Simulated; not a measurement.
The C1–F2 bond of CH3F (SMILES CF) is stretched (multiplicity 1, the rest rigid).
Geometry at rest (charge 0, multiplicity 1):
```json
[
 {"atom": "C", "x (Å)": "-0.6265", "y (Å)": "0.0911", "z (Å)": "0.0607"},
 {"atom": "F", "x (Å)": "0.7421", "y (Å)": "-0.1079", "z (Å)": "-0.0719"},
 {"atom": "H", "x (Å)": "-0.9057", "y (Å)": "-0.0669", "z (Å)": "1.1034"},
 {"atom": "H", "x (Å)": "-0.8646", "y (Å)": "1.1120", "z (Å)": "-0.2408"},
 {"atom": "H", "x (Å)": "-1.1493", "y (Å)": "-0.6208", "z (Å)": "-0.5795"}
]
```

Correlated levels freeze the cores.

Run with Gaussian orbitals. Each number belongs to the level named beside it.

Energies above the point at 1.389 Å (the B3LYP-D3(BJ) bond length), FIC-MRCISD+Q on CASSCF(6,4)/cc-pVTZ (kcal/mol): 9.66 at 1.250 Å; 7.01 at 1.528 Å; 115.57 at 4.446 Å.

Question: Take the last value as the depth D of a Morse curve D(1 − e^(−a(R − R₀)))², fit a and R₀ to the two near points, and test it at 1.876 and 2.431 Å.

Answer: 
With D = 115.6, both near points (counted from the curve's value at 1.389 Å) are met by a = 1.93 Å⁻¹ and R₀ = 1.382 Å, so k = 2Da² = 865 kcal/(mol Å²). The curve then gives 43.7 and 87.2 kcal/mol; the level itself gives 45.0 and 94.7, so Morse is off by -1.3 and -7.5.

Doubts at one or more of the structures used: active orbitals that take no part (FIC-MRCISD+Q on CASSCF(6,4)/cc-pVTZ).
